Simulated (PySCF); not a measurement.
CS$_{2}$, triplet, geometry from GFN2-xTB (a higher spin typed on purpose: for a closed-shell molecule this is an excited state). Base run: PySCF with M062X/6-31G.

Geometry (Å):
```xyz
3

S     -1.4588     0.0872     0.1391
C     -0.0172    -0.1242    -0.5848
S      1.4652    -0.0406     0.0803
```
Charge 0, spin multiplicity 3.
Orbitals are unrestricted.
All else is at PySCF's defaults.
Base energy -834.21240 Eh.

Each row names what was changed in the base input (with any setting that the change needs).

```csv
change,ΔE vs base (kcal/mol),<S^2>,SCF cycles
base,0.000,2.004,10
charge = 2; multiplicity = 3; reference = restricted open-shell,602.3,2.000,10
charge = -1; multiplicity = 2,-72.0,0.755,11
charge = 1; multiplicity = 4; reference = restricted open-shell,240.2,3.750,9
charge = 0; multiplicity = 1,-28.05,0.000,10
charge = 1; multiplicity = 4,236.5,3.791,11
charge = -1; multiplicity = 2; reference = restricted open-shell,-71.4,0.750,9
charge = 2; multiplicity = 3,?,?,12
charge = 0; multiplicity = 5,77.6,6.012,11
charge = 0; multiplicity = 7,?,?,11
reference = restricted open-shell,0.84,2.000,9
charge = 1; multiplicity = 2,?,?,12
```

Fill in the missing entries.


- charge = 2; multiplicity = 3, ΔE vs base (kcal/mol): 591.2
- charge = 2; multiplicity = 3, <S^2>: 2.254
- charge = 0; multiplicity = 7, ΔE vs base (kcal/mol): 279.0
- charge = 0; multiplicity = 7, <S^2>: 12.008
- charge = 1; multiplicity = 2, ΔE vs base (kcal/mol): 199.4
- charge = 1; multiplicity = 2, <S^2>: 0.839

Open shells are given as the SCF converged; they aren't shown to be the lowest states, and a large step between rows can be another state.

All states are at the same geometry, so the differences are vertical. Another spin state of an ion may lie lower. Anions depend strongly on diffuse functions, and one that lies above the neutral species isn't bound at this level. A row whose <S^2> is well above S(S+1) is a mixture of spin states.
